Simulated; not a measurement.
Nudged elastic band run: C$_{3}$H$_{5}$NS

The input (input.yaml):

```yaml
crystal:
  periodic: [false, false, false]
  atoms:
    - { symbol: C, position_ang: [-1.052241, -0.543492, 0.411566] }
    - { symbol: C, position_ang: [0.163955, 0.099623, -0.176092] }
    - { symbol: "N", position_ang: [1.403566, -0.29211, 0.383878] }
    - { symbol: C, position_ang: [0.067269, 0.916105, -1.198653] }
    - { symbol: S, position_ang: [-0.035422, 1.835143, -2.467729] }
    - { symbol: H, position_ang: [-1.155145, -0.277908, 1.469646] }
    - { symbol: H, position_ang: [-0.963342, -1.631314, 0.345927] }
    - { symbol: H, position_ang: [-1.960766, -0.230951, -0.101375] }
    - { symbol: H, position_ang: [2.187598, 0.182334, -0.047541] }
    - { symbol: H, position_ang: [1.42763, -0.108731, 1.383272] }
basis:
  gaussian: { orbitals: def2-mTZVP }
hamiltonian:
  xc: pbe0
  dispersion: d4
neb:
  order_check: false
  images: 7
  f_tol: 0.03
  max_iterations: 60
  final_atoms:
    - { symbol: C, position_ang: [-1.00212015, -0.52364114, 0.79277588] }
    - { symbol: C, position_ang: [0.02754861, -0.08671254, 0.05184717] }
    - { symbol: "N", position_ang: [1.35964052, -0.44797616, 0.26724015] }
    - { symbol: C, position_ang: [-0.17592542, 0.72006778, -1.15222294] }
    - { symbol: S, position_ang: [-1.51791569, 1.51153279, -1.61661833] }
    - { symbol: H, position_ang: [-2.01515304, -0.28724217, 0.49923287] }
    - { symbol: H, position_ang: [-0.85311941, -1.13498821, 1.67518208] }
    - { symbol: H, position_ang: [0.71126761, 0.77997546, -1.78832765] }
    - { symbol: H, position_ang: [2.02370191, 0.29825983, 0.10840008] }
    - { symbol: H, position_ang: [1.52517705, -0.88057666, 1.1653897] }
  initial_path:
    images:
      - { positions_ang: [[-1.052241, -0.543492, 0.411566], [0.163955, 0.099623, -0.176092], [1.403566, -0.29211, 0.383878], [0.067269, 0.916105, -1.198653], [-0.035422, 1.835143, -2.467729], [-1.155145, -0.277908, 1.469646], [-0.963342, -1.631314, 0.345927], [-1.960766, -0.230951, -0.101375], [2.187598, 0.182334, -0.047541], [1.42763, -0.108731, 1.383272]] }
      - { positions_ang: [[-1.05825346, -0.5743973, 0.44946696], [0.13112471, 0.07852304, -0.16851703], [1.37128338, -0.28488421, 0.36363026], [0.04407579, 0.88940876, -1.19645149], [-0.09435301, 1.84605037, -2.50639662], [-1.16561856, -0.27030992, 1.49796579], [-0.96745061, -1.65070938, 0.40368251], [-1.73014696, -0.12172157, -0.1990086], [2.14431259, 0.24876579, -0.0094605], [1.40812813, -0.21202659, 1.36798771]] }
      - { positions_ang: [[-1.06426592, -0.60530259, 0.48736792], [0.09829442, 0.05742307, -0.16094206], [1.33900075, -0.27765843, 0.34338252], [0.02088258, 0.86271253, -1.19424997], [-0.15328401, 1.85695775, -2.54506424], [-1.17609212, -0.26271184, 1.52628559], [-0.97155922, -1.67010475, 0.46143802], [-1.49952791, -0.01249215, -0.29664221], [2.10102717, 0.31519759, 0.02862001], [1.38862626, -0.31532218, 1.35270342]] }
      - { positions_ang: [[-1.07027838, -0.63620789, 0.52526889], [0.06546414, 0.03632311, -0.15336709], [1.30671813, -0.27043264, 0.32313478], [-0.00231064, 0.83601629, -1.19204846], [-0.21221502, 1.86786512, -2.58373185], [-1.18656568, -0.25511377, 1.55460538], [-0.97566783, -1.68950013, 0.51919353], [-1.26890887, 0.09673728, -0.39427581], [2.05774176, 0.38162938, 0.06670051], [1.3691244, -0.41861776, 1.33741912]] }
      - { positions_ang: [[-1.07629084, -0.66711318, 0.56316985], [0.03263385, 0.01522314, -0.14579212], [1.27443551, -0.26320686, 0.30288704], [-0.02550385, 0.80932006, -1.18984695], [-0.27114603, 1.8787725, -2.62239947], [-1.19703924, -0.24751569, 1.58292517], [-0.97977644, -1.7088955, 0.57694905], [-1.03828983, 0.20596671, -0.49190942], [2.01445635, 0.44806118, 0.10478102], [1.34962253, -0.52191335, 1.32213483]] }
      - { positions_ang: [[-1.05774816, -0.63124517, 0.62057136], [0.03136254, -0.01026078, -0.0963823], [1.29573676, -0.30939918, 0.29397531], [-0.06310924, 0.78700699, -1.18044094], [-0.58283845, 1.78696257, -2.37095419], [-1.40156769, -0.25744731, 1.3120021], [-0.94811218, -1.56541868, 0.8515073], [-0.60090047, 0.3494689, -0.81601398], [2.01676774, 0.41061084, 0.10568578], [1.39351116, -0.61157918, 1.28294855]] }
      - { positions_ang: [[-1.03920549, -0.59537716, 0.67797286], [0.03009123, -0.0357447, -0.04697248], [1.31703801, -0.35559151, 0.28506359], [-0.10071463, 0.76469392, -1.17103494], [-0.89453086, 1.69515265, -2.1195089], [-1.60609614, -0.26737893, 1.04107902], [-0.91644793, -1.42194186, 1.12606556], [-0.16351111, 0.49297108, -1.14011854], [2.01907913, 0.37316051, 0.10659055], [1.43739979, -0.701245, 1.24376227]] }
      - { positions_ang: [[-1.02066282, -0.55950915, 0.73537437], [0.02881992, -0.06122862, 0.00243735], [1.33833927, -0.40178383, 0.27615187], [-0.13832002, 0.74238085, -1.16162894], [-1.20622328, 1.60334272, -1.86806362], [-1.81062459, -0.27731055, 0.77015595], [-0.88478367, -1.27846503, 1.40062382], [0.27387825, 0.63647327, -1.46422309], [2.02139052, 0.33571017, 0.10749531], [1.48128842, -0.79091083, 1.20457598]] }
      - { positions_ang: [[-1.00212015, -0.52364114, 0.79277588], [0.02754861, -0.08671254, 0.05184717], [1.35964052, -0.44797616, 0.26724015], [-0.17592542, 0.72006778, -1.15222294], [-1.51791569, 1.51153279, -1.61661833], [-2.01515304, -0.28724217, 0.49923287], [-0.85311941, -1.13498821, 1.67518208], [0.71126761, 0.77997546, -1.78832765], [2.02370191, 0.29825983, 0.10840008], [1.52517705, -0.88057666, 1.1653897]] }
```

Command:

```bash
$ dft run input.yaml --threads 2 --pin off --max-ram 3072MiB --backend cpu --events-out ev --progress --plain --runs-dir out
```

Output, in part (warnings, iteration lines):

```
NEB end point (image 0): max|allowed force component| = 9.215e-3 eV/Å (the criterion of neb.relax_end_points is 1.000e-2)
NEB end point (image 8): max|allowed force component| = 1.328e-2 eV/Å (the criterion of neb.relax_end_points is 1.000e-2)
NEB iter   1: max|band force component| = 7.142e2 eV/Å  barrier→ = 116.5849 eV  barrier← = 116.7797 eV  Δτ_max = 0.2000 Å  (391 SCF iters)
NEB iter   2: max|band force component| = 5.339e2 eV/Å  barrier→ = 92.3045 eV  barrier← = 92.4993 eV  Δτ_max = 0.2000 Å  (268 SCF iters)
NEB iter   3: max|band force component| = 1.519e2 eV/Å  barrier→ = 40.6500 eV  barrier← = 40.8448 eV  Δτ_max = 0.1978 Å  (263 SCF iters)
NEB iter   4: max|band force component| = 1.062e2 eV/Å  barrier→ = 26.1110 eV  barrier← = 26.3058 eV  Δτ_max = 0.1984 Å  (253 SCF iters)
NEB iter   5: max|band force component| = 5.338e1 eV/Å  barrier→ = 13.0237 eV  barrier← = 13.2185 eV  Δτ_max = 0.2000 Å  (251 SCF iters)
NEB iter   6: max|band force component| = 2.959e1 eV/Å  barrier→ = 8.2688 eV  barrier← = 8.4636 eV  Δτ_max = 0.1988 Å  (257 SCF iters)
NEB iter   7: max|band force component| = 2.127e1 eV/Å  barrier→ = 5.2064 eV  barrier← = 5.4012 eV  Δτ_max = 0.1001 Å  (251 SCF iters)
NEB iter   8: max|band force component| = 1.544e1 eV/Å  barrier→ = 4.9142 eV  barrier← = 5.1090 eV  Δτ_max = 0.0501 Å  (251 SCF iters)
NEB iter   9: max|band force component| = 1.178e1 eV/Å  barrier→ = 4.3047 eV  barrier← = 4.4995 eV  Δτ_max = 0.0500 Å  (253 SCF iters)
NEB iter  10: max|band force component| = 8.294e0 eV/Å  barrier→ = 4.1414 eV  barrier← = 4.3362 eV  Δτ_max = 0.1016 Å  (254 SCF iters)
NEB iter  11: max|band force component| = 5.290e0 eV/Å  barrier→ = 3.7110 eV  barrier← = 3.9057 eV  Δτ_max = 0.2000 Å  (245 SCF iters)
NEB iter  12: max|band force component| = 3.841e0 eV/Å  barrier→ = 2.8921 eV  barrier← = 3.0868 eV  Δτ_max = 0.2000 Å  (245 SCF iters)
NEB iter  13: max|band force component| = 4.723e0 eV/Å  barrier→ = 1.8716 eV  barrier← = 2.0664 eV  Δτ_max = 0.1983 Å  (237 SCF iters)
NEB iter  14: max|band force component| = 3.561e0 eV/Å  barrier→ = 2.2061 eV  barrier← = 2.4009 eV  Δτ_max = 0.1943 Å  (244 SCF iters)
NEB iter  15: max|band force component| = 2.653e0 eV/Å  barrier→ = 2.5184 eV  barrier← = 2.7132 eV  Δτ_max = 0.2000 Å  (243 SCF iters)
NEB iter  16: max|band force component| = 1.698e0 eV/Å  barrier→ = 3.2470 eV  barrier← = 3.4418 eV  Δτ_max = 0.1998 Å  (238 SCF iters)
NEB iter  17: max|band force component| = 9.020e-1 eV/Å  barrier→ = 3.8073 eV  barrier← = 4.0020 eV  Δτ_max = 0.2000 Å  (236 SCF iters)
NEB iter  18: max|band force component| = 1.211e0 eV/Å  barrier→ = 3.3128 eV  barrier← = 3.5076 eV  Δτ_max = 0.1002 Å  (235 SCF iters)
NEB iter  19: max|band force component| = 9.615e-1 eV/Å  barrier→ = 3.3888 eV  barrier← = 3.5836 eV  Δτ_max = 0.1996 Å  (241 SCF iters)
NEB iter  20: max|band force component| = 8.160e-1 eV/Å  barrier→ = 4.1874 eV  barrier← = 4.3822 eV  Δτ_max = 0.1332 Å  (229 SCF iters)
NEB iter  21: max|band force component| = 1.258e0 eV/Å  barrier→ = 4.4272 eV  barrier← = 4.6220 eV  Δτ_max = 0.0671 Å  (248 SCF iters)
NEB iter  22: max|band force component| = 1.797e0 eV/Å  barrier→ = 4.1957 eV  barrier← = 4.3904 eV  Δτ_max = 0.0670 Å  (224 SCF iters)
NEB iter  23: max|band force component| = 2.649e0 eV/Å  barrier→ = 3.9421 eV  barrier← = 4.1368 eV  Δτ_max = 0.0670 Å  (236 SCF iters)
NEB iter  24: max|band force component| = 3.169e0 eV/Å  barrier→ = 3.6285 eV  barrier← = 3.8233 eV  Δτ_max = 0.0731 Å  (231 SCF iters)
NEB iter  25: max|band force component| = 3.311e0 eV/Å  barrier→ = 3.1246 eV  barrier← = 3.3194 eV  Δτ_max = 0.1920 Å  (233 SCF iters)
NEB iter  26: max|band force component| = 2.241e0 eV/Å  barrier→ = 1.7074 eV  barrier← = 1.9021 eV  Δτ_max = 0.0983 Å  (232 SCF iters)
NEB iter  27: max|band force component| = 1.063e0 eV/Å  barrier→ = 1.0987 eV  barrier← = 1.2935 eV  Δτ_max = 0.0987 Å  (223 SCF iters)
NEB iter  28: max|band force component| = 7.400e-1 eV/Å  barrier→ = 1.0335 eV  barrier← = 1.2283 eV  Δτ_max = 0.0678 Å  (228 SCF iters)
NEB iter  29: max|band force component| = 1.923e0 eV/Å  barrier→ = 0.9805 eV  barrier← = 1.1753 eV  CI = image 2  Δτ_max = 0.0985 Å  (215 SCF iters)
NEB iter  30: max|band force component| = 2.272e0 eV/Å  barrier→ = 1.2378 eV  barrier← = 1.4326 eV  CI = image 2  Δτ_max = 0.0988 Å  (221 SCF iters)
NEB iter  31: max|band force component| = 2.046e0 eV/Å  barrier→ = 1.3588 eV  barrier← = 1.5536 eV  CI = image 2  Δτ_max = 0.1974 Å  (205 SCF iters)
NEB iter  32: max|band force component| = 1.948e0 eV/Å  barrier→ = 1.6866 eV  barrier← = 1.8814 eV  CI = image 2  Δτ_max = 0.1972 Å  (236 SCF iters)
NEB iter  33: max|band force component| = 1.719e0 eV/Å  barrier→ = 2.2198 eV  barrier← = 2.4145 eV  CI = image 2  Δτ_max = 0.2000 Å  (235 SCF iters)
NEB iter  34: max|band force component| = 1.544e0 eV/Å  barrier→ = 2.6661 eV  barrier← = 2.8608 eV  CI = image 2  Δτ_max = 0.1966 Å  (239 SCF iters)
NEB iter  35: max|band force component| = 2.106e0 eV/Å  barrier→ = 2.8738 eV  barrier← = 3.0686 eV  CI = image 2  Δτ_max = 0.0995 Å  (235 SCF iters)
NEB iter  36: max|band force component| = 1.436e0 eV/Å  barrier→ = 2.6473 eV  barrier← = 2.8421 eV  CI = image 2  Δτ_max = 0.1937 Å  (233 SCF iters)
NEB iter  37: max|band force component| = 8.221e-1 eV/Å  barrier→ = 2.4251 eV  barrier← = 2.6199 eV  CI = image 2  Δτ_max = 0.1533 Å  (233 SCF iters)
NEB iter  38: max|band force component| = 3.905e-1 eV/Å  barrier→ = 2.3739 eV  barrier← = 2.5687 eV  CI = image 2  Δτ_max = 0.0470 Å  (218 SCF iters)
NEB iter  39: max|band force component| = 2.343e-1 eV/Å  barrier→ = 2.3619 eV  barrier← = 2.5567 eV  CI = image 2  Δτ_max = 0.0675 Å  (203 SCF iters)
NEB iter  40: max|band force component| = 1.754e-1 eV/Å  barrier→ = 2.3549 eV  barrier← = 2.5497 eV  CI = image 2  Δτ_max = 0.0403 Å  (219 SCF iters)
NEB iter  41: max|band force component| = 6.500e-2 eV/Å  barrier→ = 2.3519 eV  barrier← = 2.5467 eV  CI = image 2  Δτ_max = 0.0168 Å  (205 SCF iters)
NEB iter  42: max|band force component| = 6.752e-2 eV/Å  barrier→ = 2.3501 eV  barrier← = 2.5449 eV  CI = image 2  Δτ_max = 0.0186 Å  (208 SCF iters)
NEB iter  43: max|band force component| = 7.243e-2 eV/Å  barrier→ = 2.3482 eV  barrier← = 2.5430 eV  CI = image 2  Δτ_max = 0.0253 Å  (197 SCF iters)
NEB iter  44: max|band force component| = 6.129e-2 eV/Å  barrier→ = 2.3468 eV  barrier← = 2.5416 eV  CI = image 2  Δτ_max = 0.0333 Å  (185 SCF iters)
NEB iter  45: max|band force component| = 6.975e-2 eV/Å  barrier→ = 2.3456 eV  barrier← = 2.5404 eV  CI = image 2  Δτ_max = 0.0167 Å  (200 SCF iters)
NEB iter  46: max|band force component| = 5.569e-2 eV/Å  barrier→ = 2.3443 eV  barrier← = 2.5391 eV  CI = image 2  Δτ_max = 0.0332 Å  (203 SCF iters)
NEB iter  47: max|band force component| = 7.182e-2 eV/Å  barrier→ = 2.3415 eV  barrier← = 2.5363 eV  CI = image 2  Δτ_max = 0.0345 Å  (211 SCF iters)
NEB iter  48: max|band force component| = 6.110e-1 eV/Å  barrier→ = 2.3383 eV  barrier← = 2.5330 eV  CI = image 2  Δτ_max = 0.0167 Å  (228 SCF iters)
NEB iter  49: max|band force component| = 2.893e-1 eV/Å  barrier→ = 2.3365 eV  barrier← = 2.5313 eV  CI = image 2  Δτ_max = 0.0333 Å  (225 SCF iters)
NEB iter  50: max|band force component| = 3.092e-1 eV/Å  barrier→ = 2.3331 eV  barrier← = 2.5279 eV  CI = image 2  Δτ_max = 0.0167 Å  (223 SCF iters)
NEB iter  51: max|band force component| = 8.205e-2 eV/Å  barrier→ = 2.3316 eV  barrier← = 2.5264 eV  CI = image 2  Δτ_max = 0.0333 Å  (222 SCF iters)
NEB iter  52: max|band force component| = 4.328e-2 eV/Å  barrier→ = 2.3304 eV  barrier← = 2.5252 eV  CI = image 2  Δτ_max = 0.0332 Å  (223 SCF iters)
NEB iter  53: max|band force component| = 6.480e-2 eV/Å  barrier→ = 2.3299 eV  barrier← = 2.5247 eV  CI = image 2  Δτ_max = 0.0166 Å  (211 SCF iters)
NEB iter  54: max|band force component| = 9.953e-2 eV/Å  barrier→ = 2.3298 eV  barrier← = 2.5246 eV  CI = image 2  Δτ_max = 0.0338 Å  (187 SCF iters)
NEB iter  55: max|band force component| = 1.736e-1 eV/Å  barrier→ = 2.3297 eV  barrier← = 2.5245 eV  CI = image 2  Δτ_max = 0.0662 Å  (179 SCF iters)
NEB iter  56: max|band force component| = 3.435e-1 eV/Å  barrier→ = 2.3297 eV  barrier← = 2.5245 eV  CI = image 2  Δτ_max = 0.0648 Å  (170 SCF iters)
NEB iter  57: max|band force component| = 4.560e-1 eV/Å  barrier→ = 2.3297 eV  barrier← = 2.5245 eV  CI = image 2  Δτ_max = 0.1258 Å  (167 SCF iters)
NEB iter  58: max|band force component| = 3.292e-1 eV/Å  barrier→ = 2.3297 eV  barrier← = 2.5245 eV  CI = image 2  Δτ_max = 0.1325 Å  (158 SCF iters)
NEB iter  59: max|band force component| = 2.275e-1 eV/Å  barrier→ = 2.3297 eV  barrier← = 2.5245 eV  CI = image 2  Δτ_max = 0.0428 Å  (155 SCF iters)
NEB iter  60: max|band force component| = 1.523e-1 eV/Å  barrier→ = 2.3297 eV  barrier← = 2.5245 eV  CI = image 2  Δτ_max = 0.0172 Å  (154 SCF iters)
Error: NEB band did not converge after 60 iterations: max|band force component| = 1.52e-1 eV/Å (threshold 3.0e-2); raise `neb.max_iterations` in a new run, which can start from the last band evaluated (`neb.initial_path`, with `crystal.atoms` and `neb.final_atoms` set to its first and last images), …
```

It did not converge within its limit. The band didn't meet its force threshold, so its energies are provisional: the largest band force was still 0.15 eV/Å, and over the last iterations the top stayed at 2.33 eV. Inner images lie below an end point, which means an intermediate or an end that isn't the lowest structure nearby. The orbitals stay closed-shell, which can raise the energy where a bond breaks towards radicals; this wasn't checked here.

Final band (atoms are numbered from 1 in the order of the input):

| image | path coordinate (Å) | energy (kcal/mol) | C1–H8 (Å) | C4–H8 (Å) |
| --- | --- | --- | --- | --- |
| 0 | 0.00 | 0.0 | 1.09 | 2.58 |
| 1 | 0.73 | 8.5 | 1.10 | 2.13 |
| 2 | 1.45 | 53.7 | 1.45 | 1.37 |
| 3 | 2.57 | 0.5 | 2.25 | 1.09 |
| 4 | 3.68 | -11.0 | 2.52 | 1.09 |
| 5 | 4.79 | -7.3 | 2.62 | 1.09 |
| 6 | 5.90 | 1.1 | 2.96 | 1.09 |
| 7 | 7.01 | -1.9 | 3.21 | 1.09 |
| 8 | 8.12 | -4.5 | 3.36 | 1.09 |

The run took 14 min on 2 threads of Intel(R) Xeon(R) Platinum 8488C (Sapphire Rapids), on a shared host, peak memory 0.28 GiB.
